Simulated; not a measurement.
`CN=C(O)O` + `CC#CCC` → `CCC#CCC` + `N=C(O)O`  (formal exchange of groups at a C–N bond)

Gas-phase electronic energies from the program, PBE0-D4/def2-TZVP geometries. CCSD(T)/CBS is the MP2 limit (def2-TZVPP, def2-QZVPP) plus CCSD(T) − MP2 in def2-TZVPP, frozen cores. DFT in def2-TZVPP. B3LYP here is the variant with VWN-RPA as its local correlation; programs differ in this. Each species was taken in one conformer, which may not be the lowest.

```csv
level,ΔE (kJ/mol)
B3LYP-D4,-23.1
PBE0,-23.6
B3LYP,-23.0
SCS-MP2/def2-TZVPP,-27.4
CCSD/def2-TZVPP,-27.7
HF/def2-QZVPP,-29.0
SCS-MP2/def2-QZVPP,-27.7
CCSD/CBS(def2),-28.1
```

(1) What does CCSD(T)/CBS give? (Estimate.)

Largest T1 diagnostic among the species: 0.013.

Answers

(1) The program gave: -27.1 kJ/mol. The listed levels differ from it by 4.0, 3.5, 4.1, -0.3, -0.6, -1.9, -0.6, -1.0 kJ/mol.

CCSD(T)/CBS has its own doubt, a few kJ/mol and more with outer-core shells, so smaller differences from it don't rank the levels.

Wall times of runs on species here: PBE0-D4/def2-TZVP vibrational analysis (3 runs), 47 s to 3.6 min each. They ran on 2 to 4 threads of various AMD EPYC, Arm Neoverse and Intel Xeon processors, plus one NVIDIA H100 GPU for one of the runs. Shared hosts and GPUs; development build.
